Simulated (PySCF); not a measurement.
Job for PySCF: R-HF/STO-3G on CH3Cl (SMILES CCl), a point of a bond scan (R = 2.422 Å).

```python
from pyscf import gto, scf, dft, mp
from pyscf.data.elements import chemcore

mol = gto.M(
    atom='''
    C    -1.13203086   -0.05804105   -0.02637259
    Cl    1.28658316    0.06596520    0.02997316
    H    -1.42221607   -0.70023707   -0.85239315
    H    -1.47516431   -0.47156717    0.91712554
    H    -1.52253074    0.94518825   -0.16770178
    ''',
    basis='sto-3g',
    charge=0, spin=0, verbose=3, max_memory=1800)
mf = scf.RHF(mol)
mf.conv_tol = 1e-8
mf.max_cycle = 100
mf.kernel()
if not mf.converged:
    mf = mf.newton().run(mf.mo_coeff, mf.mo_occ)
```

Output:

```
converged SCF energy = -493.612794593354
```

Self-consistency was reached.

Cost: very roughly 0.09 core-seconds.
